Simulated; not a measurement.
in.yaml

```yaml
crystal:
  periodic: [false, false, false]
  atoms:
    - {symbol: B, position_ang: [0.000000, -0.242308, 1.417552]}
    - {symbol: Al, position_ang: [0.000000, 0.110608, -0.606846]}
    - {symbol: H, position_ang: [0.000000, 0.587256, 2.839219]}
    - {symbol: H, position_ang: [0.000000, -0.949178, -1.798979]}
basis:
  gaussian: {orbitals: 6-31G}
magnetization: {spin_polarized: false}
correlation: {method: ccsdt_q, electrons: outside_noble_gas}
scf: {lower_state_search: off}
```

```sh
$ dft run in.yaml --threads 1 --pin off --events-out ev --progress --plain --max-ram 2393MiB
```

(1) Roughly how long does this take on 1 thread of INTEL XEON PLATINUM 8581C, shared host, and how much host memory?

```
these checks for a lower state are left out or cut short: stability, starts, cluster_reference, orbital_swaps, neighbouring_geometries, increment
562 factors; integrals over basis functions are off by at most 1.7e-7 eV
mean field evaluation 1: about -7278.8072 eV, gradient 9.5e0 eV
mean field evaluation 2: about -7278.8085 eV, gradient 9.5e0 eV
mean field evaluation 4: about -7279.5875 eV, gradient 1.6e0 eV
mean field evaluation 8: about -7279.6247 eV, gradient 8.9e-4 eV
mean field -7279.62471461 eV, -267.5212739551 hartree, gradient 4.0e-6 eV, S^2 0.000000; 0 other end points of the search recorded, 0 dependent functions left out
6 core orbitals not correlated: weight in the atoms' cores, before any rotation towards them, 1.000 or more for the frozen orbitals, at most 0.000 for the correlated occupied ones
reference -7279.62471461 eV, -267.5212739551 hartree; 4, 4 occupied and 16, 16 virtual orbitals, 562 factors
second order -2.54867237 eV of doubles, -0.00000000 eV of singles
cycle   1  -3.11538090 eV  change   -5.7e-1 eV  update   1.1e-1
cycle   2  -3.59934778 eV  change   -4.8e-1 eV  update   6.0e-2
cycle   3  -3.75090481 eV  change   -1.5e-1 eV  update   2.8e-2
cycle   4  -3.75154632 eV  change   -6.4e-4 eV  update   1.1e-2
cycle   5  -3.76025768 eV  change   -8.7e-3 eV  update   5.0e-3
cycle   6  -3.75947950 eV  change    7.8e-4 eV  update   3.2e-3
cycle   7  -3.75734498 eV  change    2.1e-3 eV  update   2.3e-3
cycle   8  -3.75752420 eV  change   -1.8e-4 eV  update   1.8e-3
cycle   9  -3.75985835 eV  change   -2.3e-3 eV  update   1.1e-3
cycle  10  -3.75903029 eV  change    8.3e-4 eV  update   5.7e-4
cycle  11  -3.75898580 eV  change    4.4e-5 eV  update   2.9e-4
cycle  12  -3.75901769 eV  change   -3.2e-5 eV  update   1.0e-4
cycle  13  -3.75906266 eV  change   -4.5e-5 eV  update   5.5e-5
cycle  14  -3.75913704 eV  change   -7.4e-5 eV  update   2.8e-5
cycle  15  -3.75913579 eV  change    1.3e-6 eV  update   1.4e-5
cycle  16  -3.75912666 eV  change    9.1e-6 eV  update   8.6e-6
cycle  17  -3.75912048 eV  change    6.2e-6 eV  update   4.3e-6
cycle  18  -3.75911772 eV  change    2.8e-6 eV  update   2.6e-6
cycle  19  -3.75911879 eV  change   -1.1e-6 eV  update   1.4e-6
cycle  20  -3.75912072 eV  change   -1.9e-6 eV  update   9.0e-7
cycle  21  -3.75912134 eV  change   -6.2e-7 eV  update   6.0e-7
perturbative correction -0.00871613 eV, -0.0003203120 hartree
Total energy: -7283.39255208 eV, -267.6597394282 hartree
Checks for a lower state left out: stability, starts, cluster_reference, orbital_swaps, neighbouring_geometries, increment
```

The T1 diagnostic is 0.028.

Answers

(1) 0.57 s wall and 0.1 GiB.

Hardware: one thread of Intel Xeon Platinum 8581C. The machine was shared with other jobs. The program was a development build.
